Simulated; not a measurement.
`C=NC(=N)OC` + H₂ → `C=NC=N` + CH₃OH at 700 K and 1 bar (hydrogenolysis of a C–O bond).

Calculated with an electronic-structure code (gas phase, PBE0-D4/def2-TZVP geometries, no zero-point term in ΔE). CCSD(T)/CBS adds triple-zeta CCSD(T) − MP2 to the extrapolated MP2 energy (def2 sets, frozen cores). This one scheme is used for every species. One conformer a species, not always the lowest.

| species | CCSD(T)/CBS energy (Eh) | H − E (kJ/mol) | S (J/(mol·K)) |
| --- | --- | --- | --- |
| `C=NC(=N)OC` | -302.29539 | 329.7 | 455.0 |
| H₂ | -1.17544 | 46.8 | 155.3 |
| `C=NC=N` | -187.86113 | 214.7 | 353.5 |
| CH₃OH | -115.61712 | 170.8 | 288.5 |

H − E and S are ideal-gas, rigid-rotor, harmonic terms from PBE0-D4/def2-TZVP, for one conformer and one mirror image of each species. For small species the MP2-based limit differs from directly extrapolated CCSD(T) by up to some mEh (0.8 for H₂); such offsets cancel only in part. 1 Eh = 2625.50 kJ/mol, R = 8.31446 J/(mol·K).

Question: By hand: ΔE, ΔH, ΔS and ΔG.

Answer: ΔE = (-187.86113) + (-115.61712) − (-302.29539) − (-1.17544) = -0.00742 Eh = -19.5 kJ/mol. Δ(H − E) = 214.7 + 170.8 − 329.7 − 46.8 = 9.0, so ΔH = -10.5 kJ/mol. ΔS = 353.5 + 288.5 − 455.0 − 155.3 = 31.7 J/(mol·K). ΔG = -10.5 − 700 × (31.7)/1000 = -32.7 kJ/mol.

Question: By hand: the equilibrium constant, and the temperature at which ΔG would vanish if ΔH and ΔS stayed fixed.

Answer: log₁₀ K = −ΔG/(RT ln 10) = 2.4. ΔH and −TΔS have one sign here, so there is no such temperature.

TΔS isn't small against ΔH here. A doubt of 5 kJ/mol in ΔE shifts log₁₀ K by 0.4 here. Other conformers and mirror images would add mixing entropy, several J/(mol·K) or more a flexible species. Modes under 60 cm⁻¹, often nearly free rotors, make the harmonic entropy too high. These are equilibria of isolated gas molecules and say nothing of rates. Largest T1 diagnostic: 0.014 (customary marks: 0.02 for closed shells, 0.045 for open ones).

Wall times of runs on species here (2 to 12 atoms): PBE0-D4/def2-TZVP relaxation (4 runs), 0.15 to 38 s each; PBE0-D4/def2-TZVP vibrational analysis (4 runs), 0.15 s to 2.5 min each. They ran on 2 to 4 threads of Arm Neoverse V2 (where recorded). Some hosts were shared, and the program was a development build.
